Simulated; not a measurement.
## HB–Ge–O⁺, quartet: the ladder up to UCCSDT(Q)

Geometry: that of the HB–Ge–O, triplet, kept fixed.

```yaml
atoms:
  - { symbol: B, position_ang: [0.0000, -0.2383, 1.8849] }
  - { symbol: Ge, position_ang: [0.0000, 0.0586, 0.0272] }
  - { symbol: O, position_ang: [0.0000, -0.1196, -1.5840] }
  - { symbol: H, position_ang: [0.0000, 0.2285, 2.9679] }
```

Basis cc-pVDZ. Correlated methods freeze the noble-gas cores and the filled d shells of p-block atoms, which leaves 13 electrons in 44 orbitals. R marks a restricted (for open shells ROHF) determinant, U an unrestricted one. No spin–orbit coupling is included, and no scalar relativity.

Full CI isn't at hand for all of this; UCCSDT(Q) serves as the reference, and is uncertain by about the last step of the cluster series. The frozen core follows each run's orbitals, which can shift R against U totals by a few meV for light atoms and by up to 0.1 eV past Ca.

The UHF ⟨S²⟩ is 3.782, the T1 diagnostic (RCCSD) is 0.0251 and the largest doubles amplitude (RCCSD) is 0.071. The T1 diagnostic (UCCSD) is 0.0233.

| level | E − E(UCCSDT(Q)) (kJ/mol) | share of correlation (%) | wall time |
| --- | --- | --- | --- |
| UHF | 778.3 | 3.13 | – |
| UMP2 | 122.3 | 84.78 | – |
| UCCSD | 29.9 | 96.28 | – |
| UCCSD(T) | 6.9 | 99.14 | 31 s |
| UCCSDT | 2.2 | 99.73 | – |

The correlation energy at UCCSDT(Q), counted from RHF, is -8.326 eV. That run took 97 s on 1 thread of Arm Neoverse V1, shared host.

Run but not shown, since their state or frozen core can't be matched to the reference's or they repeat it: RHF, RMP2, RCCSD, RCCSD(T), BCCD(T), RCCSDT, RCCSDT(Q).

Times hold each run's SCF and search for its determinant on a shared host, so for small cases they say little of a method's own cost; they ran on 1 thread of Arm Neoverse V1.
